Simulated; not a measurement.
We consider HgS (P3₂21, No. 154), described by r²SCAN (plane waves, PAW).

Numerical settings: plane-wave cutoff 560 eV, 12×12×4 k mesh (along the axes of the cell as run), Fermi–Dirac smearing 0.01 eV, scalar-relativistic PAW data made under PBE.

Shape and atoms are relaxed at each volume.

The direct gap at Γ against volume; x = 100 ln(V/25.337 Å³). One gap is withheld.

| V (Å³/atom) | x | gap (eV) |
|---|---|---|
| 24.323 | -4.08 | 1.811 |
| 24.830 | -2.02 | 1.885 |
| 25.337 | 0.00 | 1.955 |
| 25.844 | 1.98 | 2.020 |
| 26.350 | 3.92 | ? |

### Question
Fit a straight line to the rows shown, give the volume deformation potential and predict the withheld gap.

### Answer
Means of the 4 rows: x̄ = -1.030, ȳ = 1.9177 eV. Σ(x − x̄)(y − ȳ) = 0.7042 and Σ(x − x̄)² = 20.404, so the slope is 0.0345 eV per unit of x, and dE_g/d ln V = 3.5 eV. At x = 3.92: 1.9177 + (0.0345) × (3.92 − (-1.030)) = 2.088 eV. The run gives 2.081 eV, 0.007 eV below the line, as the curve bends the same way over all rows.

Spin–orbit coupling is not included.

Note: the volume lies 8 % above that of the published cell; the bulk modulus comes from volumes at which shape and atoms were relaxed.
